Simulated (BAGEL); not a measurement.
# One shape, several levels: C2H7N (dimethylamine)

Aim: a comparison of 6 runs (HF/STO-3G, HF/3-21G, B3LYP/6-31G*, PBE0/def2-SVP, B3LYP/6-311+G**) of C2H7N (dimethylamine). 

The calculation is run with BAGEL 1.2.2.

6 further runs of the same task are left out: 2 that didn't finish, 4 set aside as unsound or not needed.

**1. The molecule**

The species is C2H7N (10 atoms), meant as a singlet with charge 0. As SMILES, `CNC`. The coordinates come from a PBE0-D4/def2-TZVP relaxation.

Bond lengths: C1–N2 1.445 Å, N2–C3 1.445 Å, C1–H4 1.092 Å, C1–H5 1.094 Å, C1–H6 1.104 Å, N2–H7 1.011 Å, C3–H8 1.094 Å, C3–H9 1.092 Å, C3–H10 1.104 Å. Some angles: C1–N2–C3 112.8°, C1–N2–H7 109.8°, C3–N2–H7 109.8°, N2–C1–H4 110.0°, N2–C1–H5 109.4°, N2–C1–H6 114.0°, N2–C3–H8 109.4°, N2–C3–H9 110.0°, N2–C3–H10 114.0°, H4–C1–H5 107.5°.

**2. A single-point energy at HF/STO-3G (run 1)**

Input file calc.json:

```json
{ "bagel" : [

{
  "title" : "molecule",
  "basis" : "sto-3g",
  "df_basis" : "qzvpp-jkfit",
  "angstrom" : true,
  "geometry" : [
    { "atom" : "C", "xyz" : [      -0.856700,       0.407300,      -0.748800 ] },
    { "atom" : "N", "xyz" : [      -0.459900,      -0.174400,       0.512500 ] },
    { "atom" : "C", "xyz" : [       0.945800,      -0.503900,       0.558500 ] },
    { "atom" : "H", "xyz" : [      -1.910600,       0.690500,      -0.714000 ] },
    { "atom" : "H", "xyz" : [      -0.740700,      -0.334800,      -1.544500 ] },
    { "atom" : "H", "xyz" : [      -0.268400,       1.295100,      -1.038900 ] },
    { "atom" : "H", "xyz" : [      -0.689100,       0.456900,       1.268600 ] },
    { "atom" : "H", "xyz" : [       1.158300,      -1.294800,      -0.167100 ] },
    { "atom" : "H", "xyz" : [       1.207400,      -0.885700,       1.547500 ] },
    { "atom" : "H", "xyz" : [       1.613700,       0.343700,       0.326200 ] }
  ]
},

{ "title" : "hf", "df" : false },

{ "title" : "print", "file" : "orbitals.molden", "orbitals" : true }

]}
```

Started as:

```sh
BAGEL_NUM_THREADS=1 BAGEL calc.json > calc.out
```

Log:

```text
* using 1 threads per process

  ===============================================================
  ===============================================================

  *** Geometry ***

  { "atom" : "C", "xyz" : [     -1.618928,      0.769685,     -1.415027 ] },
  { "atom" : "N", "xyz" : [     -0.869085,     -0.329568,      0.968485 ] },
  { "atom" : "C", "xyz" : [      1.787303,     -0.952233,      1.055412 ] },
  { "atom" : "H", "xyz" : [     -3.610511,      1.304856,     -1.349264 ] },
  { "atom" : "H", "xyz" : [     -1.399720,     -0.632680,     -2.918682 ] },
  { "atom" : "H", "xyz" : [     -0.507202,      2.447384,     -1.963236 ] },
  { "atom" : "H", "xyz" : [     -1.302210,      0.863416,      2.397307 ] },
  { "atom" : "H", "xyz" : [      2.188870,     -2.446817,     -0.315773 ] },
  { "atom" : "H", "xyz" : [      2.281655,     -1.673730,      2.924351 ] },
  { "atom" : "H", "xyz" : [      3.049451,      0.649499,      0.616429 ] },

  Number of auxiliary basis functions:      353

  Since a DF basis is specified, we compute 2- and 3-index integrals:
    o Being stored without compression. Storage requirement is 0.001 GB

  Number of basis functions:       22
  Number of electrons      :       26

    * METHOD: MOLECULE                             0.06

  *** RHF ***

  === Nuclear Repulsion ===
    84.5200591769

      * DIIS with orbital gradients will be used.

  === RHF iteration (sto-3g) ===
      0       -132.37224856          0.02762690           0.03
      1       -132.57889241          0.00824764           0.03
      2       -132.60715767          0.00190982           0.03
      3       -132.60891329          0.00055180           0.03
      4       -132.60906047          0.00006799           0.03
      5       -132.60906216          0.00001197           0.02
      6       -132.60906220          0.00000317           0.02
      7       -132.60906220          0.00000087           0.02
      8       -132.60906220          0.00000018           0.02
      9       -132.60906220          0.00000004           0.02
     10       -132.60906220          0.00000001           0.02
     11       -132.60906220          0.00000000           0.02
    * SCF iteration converged.

    * Permanent dipole moment:
           (   -0.220355,    -0.413782,     0.015413) a.u.

    * METHOD: HF                                   0.33

    * METHOD: PRINT                                0.00

  ===============================================================
```

It took 0.64 s on 1 thread of Intel Xeon 6975P-C (Granite Rapids), shared host; peak memory 0.24 GiB.

**3. A single-point energy at HF/3-21G (run 2)**

Input file job.json:

```json
{ "bagel": [

{
  "title": "molecule",
  "basis": "3-21g",
  "df_basis": "qzvpp-jkfit",
  "angstrom": true,
  "geometry": [
    { "atom": "C", "xyz": [      -0.856700,       0.407300,      -0.748800 ] },
    { "atom": "N", "xyz": [      -0.459900,      -0.174400,       0.512500 ] },
    { "atom": "C", "xyz": [       0.945800,      -0.503900,       0.558500 ] },
    { "atom": "H", "xyz": [      -1.910600,       0.690500,      -0.714000 ] },
    { "atom": "H", "xyz": [      -0.740700,      -0.334800,      -1.544500 ] },
    { "atom": "H", "xyz": [      -0.268400,       1.295100,      -1.038900 ] },
    { "atom": "H", "xyz": [      -0.689100,       0.456900,       1.268600 ] },
    { "atom": "H", "xyz": [       1.158300,      -1.294800,      -0.167100 ] },
    { "atom": "H", "xyz": [       1.207400,      -0.885700,       1.547500 ] },
    { "atom": "H", "xyz": [       1.613700,       0.343700,       0.326200 ] }
  ]
},

{ "title": "hf", "charge": 0, "df": false },

{ "title": "print", "file": "orbitals.molden", "orbitals": true }

]}
```

Started as:

```sh
BAGEL_NUM_THREADS=1 BAGEL job.json > job.out
```

Log:

```text
* using 1 threads per process

  ===============================================================
  ===============================================================

  *** Geometry ***

  { "atom" : "C", "xyz" : [     -1.618928,      0.769685,     -1.415027 ] },
  { "atom" : "N", "xyz" : [     -0.869085,     -0.329568,      0.968485 ] },
  { "atom" : "C", "xyz" : [      1.787303,     -0.952233,      1.055412 ] },
  { "atom" : "H", "xyz" : [     -3.610511,      1.304856,     -1.349264 ] },
  { "atom" : "H", "xyz" : [     -1.399720,     -0.632680,     -2.918682 ] },
  { "atom" : "H", "xyz" : [     -0.507202,      2.447384,     -1.963236 ] },
  { "atom" : "H", "xyz" : [     -1.302210,      0.863416,      2.397307 ] },
  { "atom" : "H", "xyz" : [      2.188870,     -2.446817,     -0.315773 ] },
  { "atom" : "H", "xyz" : [      2.281655,     -1.673730,      2.924351 ] },
  { "atom" : "H", "xyz" : [      3.049451,      0.649499,      0.616429 ] },

  Number of auxiliary basis functions:      353

  Since a DF basis is specified, we compute 2- and 3-index integrals:
    o Being stored without compression. Storage requirement is 0.005 GB

  Number of basis functions:       41
  Number of electrons      :       26

    * METHOD: MOLECULE                             0.06

  *** RHF ***

  === Nuclear Repulsion ===
    84.5200591769

      * DIIS with orbital gradients will be used.

  === RHF iteration (3-21g) ===
      0       -125.98394296          0.05295341           0.03
      1       -132.83285027          0.06960257           0.03
      2       -133.39071793          0.02540073           0.03
      3       -133.48917366          0.00418208           0.03
      4       -133.49240911          0.00118191           0.03
      5       -133.49291669          0.00024639           0.03
      6       -133.49294666          0.00005016           0.03
      7       -133.49294777          0.00001969           0.03
      8       -133.49294789          0.00000544           0.03
      9       -133.49294790          0.00000145           0.03
     10       -133.49294790          0.00000051           0.03
     11       -133.49294790          0.00000014           0.03
     12       -133.49294790          0.00000004           0.02
     13       -133.49294790          0.00000001           0.02
     14       -133.49294790          0.00000000           0.02
    * SCF iteration converged.

    * Permanent dipole moment:
           (   -0.241396,    -0.446401,     0.021719) a.u.

    * METHOD: HF                                   0.45

    * METHOD: PRINT                                0.00

  ===============================================================
```

It took 0.8 s on 1 thread of Intel Xeon 6975P-C (Granite Rapids), shared host; peak memory 0.24 GiB.

Runs 3 to 5 aren't shown in full; the table further down has their settings and results.

**4. Energy and gradient at B3LYP/6-311+G(d,p) (density fitting with qzvpp-jkfit) (run 6)**

Input file calc.json:

```json
{ "bagel" : [

{
  "title" : "molecule",
  "basis" : "6-311+gss.json",
  "df_basis" : "qzvpp-jkfit",
  "angstrom" : false,
  "geometry" : [
    { "atom" : "C", "xyz" : [ -1.61892837,  0.76968545, -1.41502692 ] },
    { "atom" : "N", "xyz" : [ -0.86908504, -0.32956824,  0.96848464 ] },
    { "atom" : "C", "xyz" : [  1.78730297, -0.95223299,  1.05541204 ] },
    { "atom" : "H", "xyz" : [ -3.61051073,  1.30485589, -1.34926445 ] },
    { "atom" : "H", "xyz" : [ -1.39972014, -0.63268031, -2.91868200 ] },
    { "atom" : "H", "xyz" : [ -0.50720249,  2.44738430, -1.96323647 ] },
    { "atom" : "H", "xyz" : [ -1.30221027,  0.86341587,  2.39730656 ] },
    { "atom" : "H", "xyz" : [  2.18886977, -2.44681739, -0.31577324 ] },
    { "atom" : "H", "xyz" : [  2.28165532, -1.67373043,  2.92435118 ] },
    { "atom" : "H", "xyz" : [  3.04945105,  0.64949887,  0.61642866 ] }
  ]
},
{
  "title" : "force",
  "method" : [
    {
      "title" : "ks",
      "xc_func" : "b3lyp"
    }
  ]
}

]}
```

The basis set 6-311+G** is read from a file made from the Basis Set Exchange's data (not shown).

Started as:

```sh
BAGEL_NUM_THREADS=1 BAGEL calc.json > calc.out
```

Log:

```text
* using 1 threads per process

  ===============================================================
  ===============================================================

  *** Geometry ***

  { "atom" : "C", "xyz" : [     -1.618928,      0.769685,     -1.415027 ] },
  { "atom" : "N", "xyz" : [     -0.869085,     -0.329568,      0.968485 ] },
  { "atom" : "C", "xyz" : [      1.787303,     -0.952233,      1.055412 ] },
  { "atom" : "H", "xyz" : [     -3.610511,      1.304856,     -1.349264 ] },
  { "atom" : "H", "xyz" : [     -1.399720,     -0.632680,     -2.918682 ] },
  { "atom" : "H", "xyz" : [     -0.507202,      2.447384,     -1.963236 ] },
  { "atom" : "H", "xyz" : [     -1.302210,      0.863416,      2.397307 ] },
  { "atom" : "H", "xyz" : [      2.188870,     -2.446817,     -0.315773 ] },
  { "atom" : "H", "xyz" : [      2.281655,     -1.673730,      2.924351 ] },
  { "atom" : "H", "xyz" : [      3.049451,      0.649499,      0.616429 ] },

  Number of auxiliary basis functions:      353

  Since a DF basis is specified, we compute 2- and 3-index integrals:
    o Being stored without compression. Storage requirement is 0.033 GB

  Number of basis functions:      108
  Number of electrons      :       26

    * METHOD: MOLECULE                             0.12

  The gradients will be computed analytically.

  *** Kohn-Sham DFT ***

    * Removing 18290 points whose weight is below 1.00e-10
    * Grid points: 130770

  === Nuclear Repulsion ===
    84.5200592266

       - DIIS with orbital gradients will be used.

  === KS iteration (b3lyp / 6-311+gss.json) ===
      0        -99.33847968          0.19390548           0.35
      1       -107.46341661          0.14252894           0.40
      2       -111.21022958          0.20628204           0.44
      3       -131.58493833          0.09718921           0.35
      4       -132.68127697          0.08779806           0.36
      5       -133.21022323          0.07812862           0.49
      6       -134.83274973          0.03368401           0.37
      7       -135.09215360          0.01919844           0.36
      8       -135.20861020          0.00160760           0.35
      9       -135.20939597          0.00022380           0.35
     10       -135.20941071          0.00006356           0.34
     11       -135.20941198          0.00000426           0.34
     12       -135.20941198          0.00000185           0.35
     13       -135.20941198          0.00000065           0.34
     14       -135.20941198          0.00000021           0.34
     15       -135.20941198          0.00000007           0.35
     16       -135.20941198          0.00000002           0.34
     17       -135.20941198          0.00000001           0.34
    * SCF iteration converged.

    * Permanent dipole moment:
           (   -0.174359,    -0.372645,    -0.019301) a.u.

  * Nuclear energy gradient

    o Atom   0
        x          0.0035901913
        y         -0.0021260211
        z          0.0066368626
    o Atom   1
        x          0.0032749977
        y          0.0005761960
        z         -0.0041123030
    o Atom   2
        x         -0.0070692614
        y          0.0032486326
        z         -0.0011720026
    o Atom   3
        x          0.0005293222
        y         -0.0002037639
        z          0.0002336909
    o Atom   4
        x          0.0001779900
        y          0.0001419156
        z          0.0004694224
    o Atom   5
        x         -0.0003719799
        y         -0.0007973205
        z          0.0002041231
    o Atom   6
        x          0.0011133614
        y         -0.0008105217
        z         -0.0020925863
    o Atom   7
        x         -0.0003335792
        y          0.0004151218
        z          0.0001341559
    o Atom   8
        x         -0.0003562969
        y          0.0002310454
        z         -0.0003674074
    o Atom   9
        x         -0.0005674345
        y         -0.0006843112
        z          0.0000640793
  * Gradient computed with                              3.94

    * METHOD: FORCE                               11.23

  ===============================================================
```

It took 12 s on 1 thread of Intel Xeon 6975P-C (Granite Rapids), shared host; peak memory 1.4 GiB.

**5. The series**

```
run                                                                 level  integral approximation      task  energy (Eh)  dipole moment (D)  wall time
  1                                                             HF/STO-3G                    none    energy  -132.609062               1.19     0.64 s
  2                                                              HF/3-21G                    none    energy  -133.492948               1.29      0.8 s
  3  B3LYP/6-31G* (density fitting with qzvpp-jkfit, spherical functions)             qzvpp-jkfit  gradient  -135.160202               0.98      7.2 s
  4  B3LYP/6-31G* (density fitting with qzvpp-jkfit, Cartesian functions)             qzvpp-jkfit    energy  -135.162614               0.99      4.8 s
  5                      PBE0/def2-SVP (density fitting with qzvpp-jkfit)             qzvpp-jkfit  gradient  -134.897043               0.96      8.4 s
  6                    B3LYP/6-311+G** (density fitting with qzvpp-jkfit)             qzvpp-jkfit  gradient  -135.209412               1.05       12 s
```

**6. Outcome**

```
                       quantity          value
            run 6: total energy  -135.20941 Eh
           run 6: dipole moment         1.05 D
run 6: largest force on an atom     0.405 eV/Å
```

**Reading.** The dipole moment (its size) runs from 0.96 D (PBE0/def2-SVP) to 1.29 D (HF/3-21G). The two ends differ in method and basis. Over runs 1, 2, 4 the HOMO–LUMO gap runs from 8.20 eV (B3LYP/6-31G*) to 25.03 eV (HF/STO-3G). Totals of different functionals can't be ranked against each other. In run 1 the basis is minimal, so the values are rough. All runs together took 34 s, the longest 12 s.
